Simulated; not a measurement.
**BSCl: functionals against CCSD(T) at one geometry**

The task here is to estimate one member of a computed series from the others.

Computed with an electronic-structure code, Gaussian basis. Level: single points in def2-TZVPP.

Cores are frozen in the correlated methods.

### The system as given

SMILES `S=BCl`, 3 atoms, charge 0, spin multiplicity 1.

Atoms are counted from 1 here; the program's logs count them from 0.

Bond lengths: S1–B2 1.630 Å, B2–Cl3 1.604 Å. Angles: S1–B2–Cl3 178.7°.

Coordinates:

```xyz
3
charge 0, multiplicity 1
S    -1.06240    1.12950   -0.44570
B     0.00280   -0.02330   -0.00680
Cl    1.02390   -1.17520    0.44340
```

Set-up of the first run:

The input, run/in.yaml:

```yaml
crystal:
  periodic: [false, false, false]
  atoms:
    - {symbol: S, position_ang: [-1.062400, 1.129500, -0.445700]}
    - {symbol: B, position_ang: [0.002800, -0.023300, -0.006800]}
    - {symbol: Cl, position_ang: [1.023900, -1.175200, 0.443400]}
basis:
  gaussian: {orbitals: def2-TZVPP}
correlation: {method: ccsd_t}
output: {forces: true}
```

The command line of these runs was not kept.

Steps of the session up to this table: CCSD(T)/def2-TZVPP; PBE0-D4/def2-TZVPP; wB97M-V/def2-TZVPP; r2SCAN-D4/def2-TZVPP; PBE-D4/def2-TZVPP; LC-wPBE/def2-TZVPP; revPBE-D4/def2-TZVPP.

One of the session's tables, all rows but one given; the rest of the session is left out.

| method | RMS force component (eV/Å) | angle to CCSD(T) forces (°) | dipole (D) |
| --- | --- | --- | --- |
| CCSD(T) | 1.582 | reference | 2.04 |
| PBE0-D4 | 1.480 | 7.0 | 2.20 |
| wB97M-V | ? | ? | ? |
| r2SCAN-D4 | 1.428 | 4.3 | 2.21 |
| PBE-D4 | 1.422 | 1.5 | 2.07 |
| LC-wPBE | 1.641 | 14.1 | 2.34 |
| revPBE-D4 | 1.461 | 4.1 | 2.09 |

Estimate the missing values for wB97M-V.

**Answer.** RMS force component (eV/Å): 1.619; angle to CCSD(T) forces (°): 7.7; dipole (D): 2.26. In the column «RMS force component (eV/Å)» it lies between CCSD(T) (1.582) and LC-wPBE (1.641).

Limits of these values: CCSD(T) in triple zeta still lacks some correlation energy of the bonds, so part of these gaps is its own basis error and they don't rank the functionals.

Wall time of the runs with 3 atoms in the input: PBE-D4/def2-TZVPP, 0.55 s; revPBE-D4/def2-TZVPP, 0.55 s; LC-wPBE/def2-TZVPP, 0.75 s; PBE0-D4/def2-TZVPP, 0.75 s; r2SCAN-D4/def2-TZVPP, 1.3 s; wB97M-V/def2-TZVPP, 1.9 s; CCSD(T)/def2-TZVPP, 9.5 s. They ran on 4 threads (processor not recorded). The times give a sense of scale, and aren't a controlled comparison. The program was a development build.
